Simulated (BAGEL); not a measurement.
# A workflow on Si2H6O (SMILES [SiH3]O[SiH3])

Aim: a single-point energy (HF/cc-pVDZ), then the energy (NEVPT2(2,2)/cc-pVDZ), then the energy (CASPT2(2,2)/cc-pVDZ) of Si2H6O. 

Program for the calculation: BAGEL 1.2.2.

2 further runs of the same task are left out: 2 set aside as unsound or not needed.

## Step 1: The molecule

Si2H6O has 9 atoms, charge 0, and is taken as a singlet. As SMILES, `[SiH3]O[SiH3]`. One bond was lengthened or shortened from a relaxed shape.

Bond lengths: Si1–O2 1.634 Å, O2–Si3 1.634 Å, Si1–H4 1.263 Å, Si1–H5 1.483 Å, Si1–H6 1.487 Å, Si3–H7 1.483 Å, Si3–H8 1.486 Å, Si3–H9 1.487 Å. Some angles: Si1–O2–Si3 147.2°, O2–Si1–H4 110.2°, O2–Si1–H5 108.3°, O2–Si1–H6 110.2°, O2–Si3–H7 108.3°, O2–Si3–H8 110.2°, O2–Si3–H9 110.2°, H4–Si1–H5 109.6°, H4–Si1–H6 109.0°, H5–Si1–H6 109.6°.

## Step 2: The energy at HF/cc-pVDZ (density fitting with svp-jkfit) (run 1)

job.json reads:

```json
{ "bagel": [

{
  "title": "molecule",
  "basis": "cc-pvdz.json",
  "df_basis": "svp-jkfit",
  "angstrom": false,
  "geometry": [
    { "atom": "Si", "xyz": [ -1.64757473,  1.75504723, -1.90947943 ] },
    { "atom": "O", "xyz": [  0.49885179, -0.06224569, -0.63553946 ] },
    { "atom": "Si", "xyz": [  1.16029373, -2.19725826,  1.49442754 ] },
    { "atom": "H", "xyz": [ -3.37745081,  0.42817415, -2.88307956 ] },
    { "atom": "H", "xyz": [ -0.41991415,  3.30416912, -3.89501467 ] },
    { "atom": "H", "xyz": [ -2.77362473,  3.43709246,  0.03854474 ] },
    { "atom": "H", "xyz": [  3.89793997, -2.77233972,  1.33996133 ] },
    { "atom": "H", "xyz": [ -0.32291451, -4.53445264,  1.01638353 ] },
    { "atom": "H", "xyz": [  0.54182416, -1.23172160,  4.05908825 ] }
  ]
},
{
  "title": "hf"
},
{
  "title": "print",
  "file": "orbitals.molden",
  "orbitals": true
}

]}
```

The basis set cc-pVDZ is read from a file made from the Basis Set Exchange's data (not shown).

Launch:

```
BAGEL_NUM_THREADS=1 BAGEL job.json > job.out
```

Standard output:

```text
* using 1 threads per process

  ===============================================================
  ===============================================================

  *** Geometry ***

  { "atom" : "Si", "xyz" : [     -1.647575,      1.755047,     -1.909479 ] },
  { "atom" : "O", "xyz" : [      0.498852,     -0.062246,     -0.635539 ] },
  { "atom" : "Si", "xyz" : [      1.160294,     -2.197258,      1.494428 ] },
  { "atom" : "H", "xyz" : [     -3.377451,      0.428174,     -2.883080 ] },
  { "atom" : "H", "xyz" : [     -0.419914,      3.304169,     -3.895015 ] },
  { "atom" : "H", "xyz" : [     -2.773625,      3.437092,      0.038545 ] },
  { "atom" : "H", "xyz" : [      3.897940,     -2.772340,      1.339961 ] },
  { "atom" : "H", "xyz" : [     -0.322915,     -4.534453,      1.016384 ] },
  { "atom" : "H", "xyz" : [      0.541824,     -1.231722,      4.059088 ] },

  Number of auxiliary basis functions:      441

  Since a DF basis is specified, we compute 2- and 3-index integrals:
    o Being stored without compression. Storage requirement is 0.023 GB

  Number of basis functions:       80
  Number of electrons      :       42

    * METHOD: MOLECULE                             0.19

  *** RHF ***

  === Nuclear Repulsion ===
   160.5301049917

      * DIIS with orbital gradients will be used.

  === RHF iteration (cc-pvdz.json) ===
      0       -656.06518519          0.01514401           0.06
      1       -656.17490385          0.01199656           0.06
      2       -656.25980718          0.00132463           0.06
      3       -656.26123564          0.00015267           0.06
      4       -656.26125246          0.00003271           0.06
      5       -656.26125322          0.00000442           0.06
      6       -656.26125324          0.00000089           0.06
      7       -656.26125324          0.00000018           0.06
      8       -656.26125324          0.00000005           0.06
      9       -656.26125324          0.00000002           0.07
     10       -656.26125324          0.00000000           0.06
    * SCF iteration converged.

    * Permanent dipole moment:
           (    0.246135,     0.097318,    -0.026518) a.u.

    * METHOD: HF                                   0.83

    * METHOD: PRINT                                0.01

  ===============================================================
```

Run time: 1.3 s. Hardware: 1 thread of Arm Neoverse V2, shared host; peak memory 0.15 GiB.

## Step 3: The energy at NEVPT2(2,2)/cc-pVDZ (density fitting with svp-jkfit) (run 2)

nevpt2.json reads:

```json
{ "bagel" : [

{
  "title" : "molecule",
  "basis" : "cc-pvdz.json",
  "df_basis" : "svp-jkfit",
  "geometry" : [
    { "atom" : "Si", "xyz" : [ -1.64757473,  1.75504723, -1.90947943 ] },
    { "atom" : "O", "xyz" : [  0.49885179, -0.06224569, -0.63553946 ] },
    { "atom" : "Si", "xyz" : [  1.16029373, -2.19725826,  1.49442754 ] },
    { "atom" : "H", "xyz" : [ -3.37745081,  0.42817415, -2.88307956 ] },
    { "atom" : "H", "xyz" : [ -0.41991415,  3.30416912, -3.89501467 ] },
    { "atom" : "H", "xyz" : [ -2.77362473,  3.43709246,  0.03854474 ] },
    { "atom" : "H", "xyz" : [  3.89793997, -2.77233972,  1.33996133 ] },
    { "atom" : "H", "xyz" : [ -0.32291451, -4.53445264,  1.01638353 ] },
    { "atom" : "H", "xyz" : [  0.54182416, -1.23172160,  4.05908825 ] }
  ]
},
{
  "title" : "hf"
},
{
  "title" : "casscf",
  "nstate" : 1,
  "nact" : 2,
  "nclosed" : 20,
  "active" : [14, 28],
  "maxiter" : 200,
  "natocc" : true
},
{
  "title" : "nevpt2",
  "nstate" : 1,
  "nact" : 2,
  "nclosed" : 20,
  "active" : [14, 28],
  "maxiter" : 200,
  "natocc" : true,
  "ncore" : 11
},
{
  "title" : "print",
  "file" : "orbitals.molden",
  "orbitals" : true
}

]}
```

The basis set cc-pVDZ is read from a file made from the Basis Set Exchange's data (not shown).

Launch:

```
BAGEL_NUM_THREADS=1 BAGEL nevpt2.json > nevpt2.out
```

Standard output:

```text
* using 1 threads per process

  ===============================================================
  ===============================================================

  *** Geometry ***

  { "atom" : "Si", "xyz" : [     -1.647575,      1.755047,     -1.909479 ] },
  { "atom" : "O", "xyz" : [      0.498852,     -0.062246,     -0.635539 ] },
  { "atom" : "Si", "xyz" : [      1.160294,     -2.197258,      1.494428 ] },
  { "atom" : "H", "xyz" : [     -3.377451,      0.428174,     -2.883080 ] },
  { "atom" : "H", "xyz" : [     -0.419914,      3.304169,     -3.895015 ] },
  { "atom" : "H", "xyz" : [     -2.773625,      3.437092,      0.038545 ] },
  { "atom" : "H", "xyz" : [      3.897940,     -2.772340,      1.339961 ] },
  { "atom" : "H", "xyz" : [     -0.322915,     -4.534453,      1.016384 ] },
  { "atom" : "H", "xyz" : [      0.541824,     -1.231722,      4.059088 ] },

  Number of auxiliary basis functions:      441

  Since a DF basis is specified, we compute 2- and 3-index integrals:
    o Being stored without compression. Storage requirement is 0.023 GB

  Number of basis functions:       80
  Number of electrons      :       42

    * METHOD: MOLECULE                             0.19

  *** RHF ***

  === Nuclear Repulsion ===
   160.5301049917

      * DIIS with orbital gradients will be used.

  === RHF iteration (cc-pvdz.json) ===
      0       -656.06518519          0.01514401           0.06
      1       -656.17490385          0.01199656           0.06
      2       -656.25980718          0.00132463           0.06
      3       -656.26123564          0.00015267           0.06
      4       -656.26125246          0.00003271           0.06
      5       -656.26125322          0.00000442           0.06
      6       -656.26125324          0.00000089           0.06
      7       -656.26125324          0.00000018           0.06
      8       -656.26125324          0.00000005           0.06
      9       -656.26125324          0.00000002           0.07
     10       -656.26125324          0.00000000           0.06
    * SCF iteration converged.

    * Permanent dipole moment:
           (    0.246135,     0.097318,    -0.026518) a.u.

    * METHOD: HF                                   0.83

  ---------------------------
      CASSCF calculation
  ---------------------------

    ==== Active orbitals : =====
         Orbital 14
         Orbital 28
    ============================

    * nstate   :      1
    * nclosed  :     20
    * nact     :      2
    * nvirt    :     58
  === CASSCF iteration (cc-pvdz.json) ===

    * Using the second-order algorithm

      0  0      -656.26137678     2.44e-05      0.02

      1  0      -656.26165553     4.26e-05      0.26

      2  0      -656.26226652     1.06e-04      0.25

      3  0      -656.27163650     7.34e-04      0.28

      4  0      -656.27424739     3.15e-04      0.34

      5  0      -656.27440409     4.15e-05      0.36

      6  0      -656.27440545     1.02e-05      0.35

      7  0      -656.27440549     2.32e-06      0.36

      8  0      -656.27440549     5.03e-07      0.38

      9  0      -656.27440549     1.07e-07      0.35

     10  0      -656.27440549     2.26e-08      0.31

     11  0      -656.27440549     4.74e-09      0.28

    * Second-order optimization converged. *

     guess   0:   closed 1.                   open ..

  === FCI iteration ===

      0  0      -656.26110477     6.95e-02      0.00
      1  0      -656.27439579     1.43e-03      0.00
      2  0 *    -656.27440549     4.12e-16      0.00

     * ci vector, state   0, <S^2> = 0.0000
       2.     0.9954543540
       .2    -0.0952398503

    * METHOD: CASSCF                               3.70

    * freezing 11 orbitals

  === DF-NEVPT2 calculation ===

    * 3-index integral transformation done
    * assembly done

      NEVPT2 correlation energy:   -0.3732273314      0.11

          (+0)     -0.3427914007
          (+0)'    -0.0026894457
          (+1)     -0.0053072940
          (+1)'    -0.0000000000
          (+2)     -0.0001421802
          (-1)     -0.0121171006
          (-1)'     0.0000000000
          (-2)     -0.0101799103

      NEVPT2 total energy:       -656.6476328227

    * METHOD: NEVPT2                               0.23

    * METHOD: PRINT                                0.01

  ===============================================================
```

Wall time 5.4 s (1 thread of Arm Neoverse V2, shared host); peak memory 0.15 GiB.

## Step 4: The energy at CASPT2(2,2)/cc-pVDZ (density fitting with svp-jkfit) (run 3)

input.json reads:

```json
{ "bagel" : [

{
  "title" : "molecule",
  "basis" : "cc-pvdz.json",
  "df_basis" : "svp-jkfit",
  "angstrom" : false,
  "geometry" : [
    { "atom" : "Si", "xyz" : [    -1.64757473,     1.75504723,    -1.90947943 ] },
    { "atom" : "O", "xyz" : [     0.49885179,    -0.06224569,    -0.63553946 ] },
    { "atom" : "Si", "xyz" : [     1.16029373,    -2.19725826,     1.49442754 ] },
    { "atom" : "H", "xyz" : [    -3.37745081,     0.42817415,    -2.88307956 ] },
    { "atom" : "H", "xyz" : [    -0.41991415,     3.30416912,    -3.89501467 ] },
    { "atom" : "H", "xyz" : [    -2.77362473,     3.43709246,     0.03854474 ] },
    { "atom" : "H", "xyz" : [     3.89793997,    -2.77233972,     1.33996133 ] },
    { "atom" : "H", "xyz" : [    -0.32291451,    -4.53445264,     1.01638353 ] },
    { "atom" : "H", "xyz" : [     0.54182416,    -1.23172160,     4.05908825 ] }
  ]
},

{ "title" : "hf" },

{ "title" : "casscf", "nstate" : 1, "nact" : 2, "nclosed" : 20, "active" : [14, 28], "maxiter" : 200, "natocc" : true },

{ "title" : "print", "file" : "orbitals.molden", "orbitals" : true },

{ "title" : "smith", "method" : "caspt2", "ms" : true, "xms" : true, "sssr" : true, "shift" : 0.2, "shift_imag" : true, "ncore" : 11 }

]}
```

The basis set cc-pVDZ is read from a file made from the Basis Set Exchange's data (not shown).

Launch:

```
BAGEL_NUM_THREADS=1 BAGEL input.json > input.out
```

Standard output:

```text
* using 1 threads per process

  ===============================================================
  ===============================================================

  *** Geometry ***

  { "atom" : "Si", "xyz" : [     -1.647575,      1.755047,     -1.909479 ] },
  { "atom" : "O", "xyz" : [      0.498852,     -0.062246,     -0.635539 ] },
  { "atom" : "Si", "xyz" : [      1.160294,     -2.197258,      1.494428 ] },
  { "atom" : "H", "xyz" : [     -3.377451,      0.428174,     -2.883080 ] },
  { "atom" : "H", "xyz" : [     -0.419914,      3.304169,     -3.895015 ] },
  { "atom" : "H", "xyz" : [     -2.773625,      3.437092,      0.038545 ] },
  { "atom" : "H", "xyz" : [      3.897940,     -2.772340,      1.339961 ] },
  { "atom" : "H", "xyz" : [     -0.322915,     -4.534453,      1.016384 ] },
  { "atom" : "H", "xyz" : [      0.541824,     -1.231722,      4.059088 ] },

  Number of auxiliary basis functions:      441

  Since a DF basis is specified, we compute 2- and 3-index integrals:
    o Being stored without compression. Storage requirement is 0.023 GB

  Number of basis functions:       80
  Number of electrons      :       42

    * METHOD: MOLECULE                             0.19

  *** RHF ***

  === Nuclear Repulsion ===
   160.5301049917

      * DIIS with orbital gradients will be used.

  === RHF iteration (cc-pvdz.json) ===
      0       -656.06518519          0.01514401           0.06
      1       -656.17490385          0.01199656           0.06
      2       -656.25980718          0.00132463           0.06
      3       -656.26123564          0.00015267           0.06
      4       -656.26125246          0.00003271           0.06
      5       -656.26125322          0.00000442           0.06
      6       -656.26125324          0.00000089           0.06
      7       -656.26125324          0.00000018           0.06
      8       -656.26125324          0.00000005           0.06
      9       -656.26125324          0.00000002           0.07
     10       -656.26125324          0.00000000           0.06
    * SCF iteration converged.

    * Permanent dipole moment:
           (    0.246135,     0.097318,    -0.026518) a.u.

    * METHOD: HF                                   0.82

  ---------------------------
      CASSCF calculation
  ---------------------------

    ==== Active orbitals : =====
         Orbital 14
         Orbital 28
    ============================

    * nstate   :      1
    * nclosed  :     20
    * nact     :      2
    * nvirt    :     58
  === CASSCF iteration (cc-pvdz.json) ===

    * Using the second-order algorithm

      0  0      -656.26137678     2.44e-05      0.02

      1  0      -656.26165553     4.26e-05      0.26

      2  0      -656.26226652     1.06e-04      0.24

      3  0      -656.27163650     7.34e-04      0.27

      4  0      -656.27424739     3.15e-04      0.36

      5  0      -656.27440409     4.15e-05      0.36

      6  0      -656.27440545     1.02e-05      0.34

      7  0      -656.27440549     2.32e-06      0.37

      8  0      -656.27440549     5.03e-07      0.37

      9  0      -656.27440549     1.07e-07      0.35

     10  0      -656.27440549     2.26e-08      0.31

     11  0      -656.27440549     4.74e-09      0.28

    * Second-order optimization converged. *

     guess   0:   closed 1.                   open ..

  === FCI iteration ===

      0  0      -656.26110477     6.95e-02      0.00
      1  0      -656.27439579     1.43e-03      0.00
      2  0 *    -656.27440549     4.12e-16      0.00

     * ci vector, state   0, <S^2> = 0.0000
       2.     0.9954543540
       .2    -0.0952398503

    * METHOD: CASSCF                               3.68

    * METHOD: PRINT                                0.01

  === SMITH program ===

    * freezing 11 orbitals

    * Approximate memory requirement for SMITH calulation per MPI process:
      o Storage requirement for T-amplitude, lambda, and residual is 0.01 GB
      o Storage requirement for MO integrals is 0.00 GB
    * Calculating and saving rdm4f

    * Zeroth order energy : state  0       -1.0189405227

    * CASPT2 iteration is performed using orthogonal basis

      -------------------------------------------  CASPT2 iteration  ---------------------------------------------------
       #      aibj      arbs      arbi      airj      risj      airs      arst      rist         Etot      error   time
      ------------------------------------------------------------------------------------------------------------------

       0  -0.34203  -0.01235  -0.01233  -0.00599  -0.00022  -0.00234  -0.00000  -0.00000   -0.3752592  0.0011460   0.05
       1  -0.34224  -0.01241  -0.01237  -0.00614  -0.00024  -0.00240   0.00000  -0.00000   -0.3757996  0.0001990   0.04
       2  -0.34224  -0.01240  -0.01238  -0.00615  -0.00024  -0.00240  -0.00000  -0.00000   -0.3758156  0.0000469   0.04
       3  -0.34224  -0.01240  -0.01238  -0.00615  -0.00024  -0.00240   0.00000  -0.00000   -0.3758163  0.0000104   0.05
       4  -0.34224  -0.01240  -0.01238  -0.00615  -0.00024  -0.00240   0.00000  -0.00000   -0.3758164  0.0000020   0.05
       5  -0.34224  -0.01240  -0.01238  -0.00615  -0.00024  -0.00240  -0.00000  -0.00000   -0.3758164  0.0000004   0.05

      ------------------------------------------------------------------------------------------------------------------

    * CASPT2 energy : state  0     -656.6521508436
        w/o shift correction       -656.6502218537
        reference weight              0.8899321275

    * METHOD: SMITH                                0.46

  ===============================================================
```

It took 5.7 s on 1 thread of Arm Neoverse V2, shared host; peak memory 0.15 GiB.

## Step 5: What came out

| quantity | value |
| --- | --- |
| run 1, HF/cc-pVDZ: total energy | -656.26125 Eh |
| run 1, HF/cc-pVDZ: dipole moment | 0.68 D |
| run 1, HF/cc-pVDZ: HOMO energy | -12.14 eV |
| run 1, HF/cc-pVDZ: LUMO energy | 3.63 eV |
| run 1, HF/cc-pVDZ: HOMO–LUMO gap | 15.77 eV |
| run 2, NEVPT2(2,2)/cc-pVDZ: total energy | -656.64763 Eh |
| run 3, CASPT2(2,2)/cc-pVDZ: total energy | -656.65215 Eh |
